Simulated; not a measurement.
An input meant for the cluster C₄H⁺ (charge 1, singlet; atoms displaced at random, 0.03 Å in each coordinate).

```yaml
crystal:
  periodic: [false, false, false]
  atoms:
    - {symbol: h, position_ang: [0.780963, 1.261589, 0.843126]}
    - {symbol: C, position_ang: [0.743977, -0.197645, 0.396832]}
    - {symbol: C, position_ang: [-0.348298, 0.762552, 0.083305]}
    - {symbol: C, position_ang: [-0.284500, -0.563843, -0.360664]}
    - {symbol: H, position_ang: [-0.702431, -1.330516, -0.937556]}
basis:
  gaussian: {orbitals: def2-mTZVP, nuclear_model: gaussian}
total_charge: 1
hamiltonian: {xc: {name: wB97}, pseudopotentials: {relativity: none}}
output: {forces: true}
```

```sh
$ dft run in.yaml --threads 4 --pin off --events-out ev --progress --plain --max-ram 3916MiB
```

Output, abridged:

```
Error: YAML parse error: error: line 4 column 16: `h` is not an element symbol (H … Og, case-exact)
 --> <input>:4:16
2 |   periodic: [false, false, false]
3 |   atoms:
4 |     - {symbol: h, position_ang: [0.780963, 1.261589, 0.843126]}
5 |     - {symbol: C, position_ang: [0.743977, -0.197645, 0.396832]}
6 |     - {symbol: C, position_ang: [-0.348298, 0.762552, 0.083305]}
```

What is wrong with this run?

An element symbol is wrong. The input was rejected before any iteration.

The calculation behind this (5 atoms in its input) lasted 0.05 s of wall time on 4 threads of Arm Neoverse V1. The host was shared, and the program was a development build.
